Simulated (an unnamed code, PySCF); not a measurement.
## What different calculations give for CH4 (SMILES C)

**Molecular properties.** Dipole moment: 0.00 D (CAM-B3LYP/def2-TZVPD, PySCF) [1]. Dipole moment: 0.00 D (M06-2X/def2-TZVPD, PySCF) [2]. Dipole moment: 0.00 D (PBE0/def2-TZVPD, PySCF) [3]. Dipole moment: 0.00 D (r2SCAN/def2-TZVPD, PySCF) [1]. Dipole moment: 0.00 D (ωB97X/def2-TZVPD, PySCF) [3]. Highest occupied level: -12.51 eV (CAM-B3LYP/def2-TZVPD, PySCF) [1]. Highest occupied level: -9.44 eV (PBE/def2-TZVPD, PySCF) [3]. Highest occupied level: -9.81 eV (r2SCAN/def2-TZVPD, PySCF) [1]. Highest occupied level: -13.58 eV (ωB97X/def2-TZVPD, PySCF) [3]. Mean static polarisability: 17.0 bohr³ (CAM-B3LYP/def2-TZVPD, PySCF) [2]. Mean static polarisability: 16.8 bohr³ (CAM-B3LYP/def2-TZVPD, PySCF) [1]. Mean static polarisability: 16.7 bohr³ (M06-2X/def2-TZVPD, PySCF) [2]. Mean static polarisability: 17.4 bohr³ (PBE/def2-TZVPD, PySCF) [3]. Mean static polarisability: 16.8 bohr³ (PBE0/def2-TZVPD, PySCF) [3]. Mean static polarisability: 16.9 bohr³ (r2SCAN/def2-TZVPD, PySCF) [1]. Mean static polarisability: 16.7 bohr³ (ωB97X/def2-TZVPD, PySCF) [3]. Orbital gap: 13.57 eV (CAM-B3LYP/def2-TZVPD, PySCF) [1]. Orbital gap: 13.53 eV (CAM-B3LYP/def2-TZVPD, PySCF) [2]. Orbital gap: 13.03 eV (M06-2X/def2-TZVPD, PySCF) [2]. Orbital gap: 9.44 eV (PBE/def2-TZVPD, PySCF) [3]. Orbital gap: 11.56 eV (PBE0/def2-TZVPD, PySCF) [3]. Atomisation energy: 420.2 kcal/mol (CCSD(T)/CBS(cc-pVQZ,cc-pV5Z) + [CCSDT(Q) - CCSD(T)]/cc-pVQZ + [CCSDTQ - CCSDT(Q)]/cc-pVDZ + core + X2C, the unnamed code) [4].

[1] gas phase, geometry B3LYP-D3(BJ)/def2-TZVPD. [2] gas phase, geometry PBE-D3(BJ)/def2-TZVPD. [3] gas phase, geometry PBE0-D3(BJ)/def2-TZVPD. [4] electronic, to ground-state atoms. No spin-orbit coupling.

Read each number with its level of theory.
